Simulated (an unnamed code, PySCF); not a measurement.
System: LiCl, charge 0, multiplicity 1. SMILES: [Cl-].[Li+]
Structure (B3LYP-D3(BJ)/def2-TZVP (unnamed code) minimum search):
```
Li
Cl 1 2.0169
```


Wanted: enthalpy of formation at 298 K (from the atomisation energy, B3LYP-D3(BJ)/def2-TZVP harmonic zero-point and thermal terms from PySCF, and the atoms' enthalpies of formation in the G2/97 table; no spin-orbit terms, and no core term in the frozen-core levels), in kcal/mol. Correlated levels leave the core frozen unless marked. UHF or UKS for open shells. Spin-orbit coupling is left out. Non-relativistic. FCI takes restricted orbitals. The coupled-cluster limit lacks core correlation, which all-electron functionals hold. CBS(X,Y): correlation extrapolated as X^-3; Hartree-Fock from the larger set.

| level | program | enthalpy of formation at 298 K (kcal/mol) |
|---|---|---|
| HF/6-31G | unnamed code | -10.0 |
| HF/def2-TZVPP | unnamed code | -15.5 |
| HF-D3(BJ)/def2-TZVPD | PySCF + dftd3 | -20.7 |
| B3LYP-D3(BJ)/def2-TZVPD | unnamed code + dftd3 | -42.6 |
| PBE0/STO-3G | unnamed code | -45.5 |
| PBE0-D3(BJ)/def2-TZVP | unnamed code + dftd3 | -40.5 |
| PBE0-D4/def2-TZVP | unnamed code + dftd4 | -40.4 |

Problem. Estimate the value at CCSD(T)/CBS(def2-TZVPPD,def2-QZVPPD) as computed with the unnamed code.

Solution. -46.3 kcal/mol
